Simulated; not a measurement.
A run for the program: R-CCSD(T)/aug-cc-pVDZ on BF3 (SMILES FB(F)F) with ghost functions, monomers drawn apart or pushed together.

Input:
```yaml
crystal:
  periodic: [false, false, false]
  atoms:
    - {symbol: F, position_ang: [-1.12754800, -0.83537892, 0.69297262]}
    - {symbol: B, position_ang: [-0.00733229, -0.08964472, 0.96186176]}
    - {symbol: F, position_ang: [0.00315175, 1.14889885, 0.37091927]}
    - {symbol: F, position_ang: [1.17295726, -0.78058983, 0.84861568]}
basis:
  gaussian:
    orbitals: aug-cc-pVDZ
    ghost_atoms:
      - {symbol: N, position_ang: [-0.22310031, 0.51648549, 3.93848796]}
      - {symbol: H, position_ang: [-1.07909309, 1.03010485, 4.12985527]}
      - {symbol: H, position_ang: [-0.23404051, -0.34868232, 4.47188839]}
      - {symbol: H, position_ang: [0.56950184, 1.07699969, 4.23974526]}
magnetization: {spin_polarized: false}
correlation: {method: ccsd_t, electrons: outside_noble_gas}
scf: {lower_state_search: off}
```

The head of its log:

```
WARN dft: RAYON_NUM_THREADS=2 ignored (pool sized by the plan → 2); use --threads N
Functional definition: HF
these checks for a lower state are left out or cut short: stability, starts, cluster_reference, orbital_swaps, neighbouring_geometries, increment
integrals: 0.32 GiB planned
1239 factors; integrals over basis functions are off by at most 4.6e-4 eV
mean field: 0.37 GiB planned
mean field evaluation 1: about -8791.4759 eV, gradient 3.9e1 eV
mean field evaluation 2: about -8791.4763 eV, gradient 3.9e1 eV
mean field evaluation 4: about -8794.1779 eV, gradient 2.0e0 eV
mean field evaluation 8: about -8794.1913 eV, gradient 9.3e-2 eV
mean field -8794.19137726 eV, -323.1805721975 hartree, gradient 1.2e-6 eV, S^2 0.000000; 0 other end points of the search recorded, 0 dependent functions left out
4 core orbitals not correlated
reference -8794.19137726 eV, -323.1805721975 hartree; 12, 12 occupied and 126, 126 virtual orbitals, 1239 factors
```

Q: Give the final energy of this run.

A: -323.8957 hartree (reference determinant -323.1806, T1 diagnostic 0.016).
